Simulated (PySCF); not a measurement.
# CF2 (SMILES F[C]F) at 4 levels

We compute a comparison of 4 runs (B2PLYP/STO-6G, UPBE0/STO-6G, UMP2/STO-6G, CCSD(T)/STO-6G) of CF2. 

The calculation is run with PySCF 2.14.0.

8 further runs of the same task are left out: 8 set aside as unsound or not needed.

**1. The system as given**

The species is CF2 (3 atoms), meant as a singlet with charge 0. As SMILES, `F[C]F`. One bond was lengthened or shortened from a relaxed shape.

Bond lengths: F1–C2 1.320 Å, C2–F3 1.584 Å. Angles: F1–C2–F3 118.3°.

**2. The energy at B2PLYP/STO-6G (run 1)**

input.py

```python
from pyscf import gto, dft, mp

system = gto.M(
    atom='''
F    0.607039   1.130480   0.459206
C    0.536919  -0.174500   0.276166
F   -0.723760  -0.760620  -0.482500
''',
    verbose=3,
    spin=0,
    basis='sto-6g',
    max_memory=1860,
)

myscf = dft.RKS(system)
myscf.xc = '0.53*HF + 0.47*B88, 0.73*LYP'
myscf.conv_tol = 1e-10
myscf.grids.level = 5
myscf.kernel()
if not myscf.converged:
    myscf = myscf.newton().run(myscf.mo_coeff, myscf.mo_occ)

pt = mp.MP2(myscf, frozen=3).run()
etot = myscf.e_tot + 0.27 * pt.e_corr
print('PT2 part  %.8f' % (0.27 * pt.e_corr))
print('Final energy', etot)
```

Started as:

```bash
$ OMP_NUM_THREADS=1 python input.py
```

The program printed:

```text
converged SCF energy = -236.205544886876
E(RMP2) = -236.380885491014  E_corr = -0.175340604138184
E(SCS-RMP2) = -236.382252338678  E_corr = -0.176707451802268
PT2 part  -0.04734196
Final energy -236.25288684999353
```

Wall time 2 s (1 thread of Arm Neoverse V2, shared host); peak memory 0.18 GiB.

**3. A single-point energy at UPBE0/STO-6G (run 2)**

input.py

```python
from pyscf import gto, dft

system = gto.M(
    atom='''
F    0.607039   1.130480   0.459206
C    0.536919  -0.174500   0.276166
F   -0.723760  -0.760620  -0.482500
''',
    verbose=3,
    max_memory=1860,
    basis='sto-6g',
)

calc0 = dft.UKS(system, xc='pbe0')
calc0.grids.level = 5
calc0.conv_tol = 1e-10
calc0.kernel()
if not calc0.converged:
    calc0 = calc0.newton().run(calc0.mo_coeff, calc0.mo_occ)
for _ in range(3):
    mo, _, stable, _ = calc0.stability(return_status=True)
    if stable:
        break
    calc0.kernel(calc0.make_rdm1(mo, calc0.mo_occ))

e_final = calc0.e_tot
print('E = %.10f Eh' % e_final)
```

Started as:

```bash
$ OMP_NUM_THREADS=1 python input.py
```

The program printed:

```text
converged SCF energy = -236.323190385133  <S^2> = 1.3251622e-12  2S+1 = 1
<class 'pyscf.dft.uks.UKS'> wavefunction is stable in the internal stability analysis
E = -236.3231903851 Eh
```

It took 5.4 s on 1 thread of Arm Neoverse V2, shared host; peak memory 0.35 GiB.

**4. The energy at UMP2/STO-6G (run 3)**

job.py

```python
from pyscf import gto, mp

mol = gto.Mole()
mol.atom = '''
F      1.147137     2.136298     0.867774
C      1.014630    -0.329757     0.521878
F     -1.367708    -1.437363    -0.911793
'''
mol.charge = 0
mol.basis = 'sto-6g'
mol.verbose = 3
mol.unit = 'bohr'
mol.max_memory = 1860
mol.build()

hf = mol.UHF()
hf.conv_tol = 1e-10
hf.kernel()
if not hf.converged:
    hf = hf.newton().run(hf.mo_coeff, hf.mo_occ)
for _ in range(3):
    mo, _, stable, _ = hf.stability(return_status=True)
    if stable:
        break
    hf.kernel(hf.make_rdm1(mo, hf.mo_occ))

pt = mp.MP2(hf, frozen=3).run()
e_final = pt.e_tot
print('E(%s) = %.9f' % ('MP2', e_final))
```

Started as:

```bash
$ OMP_NUM_THREADS=1 python job.py
```

The program printed:

```text
converged SCF energy = -235.551017177458  <S^2> = 5.7667648e-11  2S+1 = 1
<class 'pyscf.scf.uhf.UHF'> wavefunction has an internal instability
converged SCF energy = -235.558652437314  <S^2> = 0.47852762  2S+1 = 1.7070766
<class 'pyscf.scf.uhf.UHF'> wavefunction is stable in the internal stability analysis
E(UMP2) = -235.646795495525  E_corr = -0.0881430582111423
E(SCS-UMP2) = -235.6501927083  E_corr = -0.0915402709862252
E(MP2) = -235.646795496
```

It took 0.7 s on 1 thread of Arm Neoverse V2, shared host; peak memory 0.12 GiB.

**5. The energy at CCSD(T)/STO-6G (run 4)**

input.py

```python
from pyscf import gto, cc

molecule = gto.Mole()
molecule.atom = '''
F      1.147137     2.136298     0.867774
C      1.014630    -0.329757     0.521878
F     -1.367708    -1.437363    -0.911793
'''
molecule.basis = 'sto-6g'
molecule.max_memory = 1860
molecule.charge = 0
molecule.verbose = 3
molecule.unit = 'bohr'
molecule.spin = 0
molecule.build()

hf = molecule.RHF()
hf.conv_tol = 1e-10
hf.kernel()
if not hf.converged:
    hf = hf.newton().run(hf.mo_coeff, hf.mo_occ)

mycc = cc.CCSD(hf, frozen=3)
mycc.kernel()
e_t = mycc.ccsd_t()
etot = mycc.e_tot + e_t
print('E = %.10f Eh' % etot)
```

Started as:

```bash
$ OMP_NUM_THREADS=1 python input.py
```

The program printed:

```text
converged SCF energy = -235.551017177459
E(CCSD) = -235.6829563515258  E_corr = -0.1319391740665654
CCSD(T) correction = -0.0107798926797365
E = -235.6937362442 Eh
```

Run time: 0.72 s. Hardware: 1 thread of Arm Neoverse V2, shared host; peak memory 0.12 GiB.

**6. The series**

```csv
run,level,frozen core orbitals,follow instability,energy (Eh),dipole moment (D) of the reference,HOMO energy (eV),LUMO energy (eV),wall time
1,B2PLYP/STO-6G,3,–,-236.252887,1.22,-6.05,2.37,2 s
2,UPBE0/STO-6G,–,yes,-236.323190,1.30,-4.31,0.77,5.4 s
3,UMP2/STO-6G,3,yes,-235.646795,0.76,-9.42,6.20,0.7 s
4,CCSD(T)/STO-6G,3,–,-235.693736,1.06,-8.84,5.49,0.72 s
```

**7. Summary of results**

```
                                          quantity          value
                               run 4: total energy  -235.69374 Eh
       run 4: dipole moment (Hartree–Fock density)         1.06 D
        run 4: HOMO energy (Hartree–Fock orbitals)       -8.84 eV
        run 4: LUMO energy (Hartree–Fock orbitals)        5.49 eV
      run 4: HOMO–LUMO gap (Hartree–Fock orbitals)       14.33 eV
run 4: correlation energy (3 core orbitals frozen)     -142.7 mEh
                             run 4: (T) correction     -10.78 mEh
                              run 4: T1 diagnostic          0.029
```

Totals of different functionals can't be ranked against each other. In runs 1, 2, 3, 4 the basis is minimal, so the values are rough. Spin contamination of the reference: run 3 ⟨S²⟩ = 0.48. All runs together took 8.8 s, the longest 5.4 s.
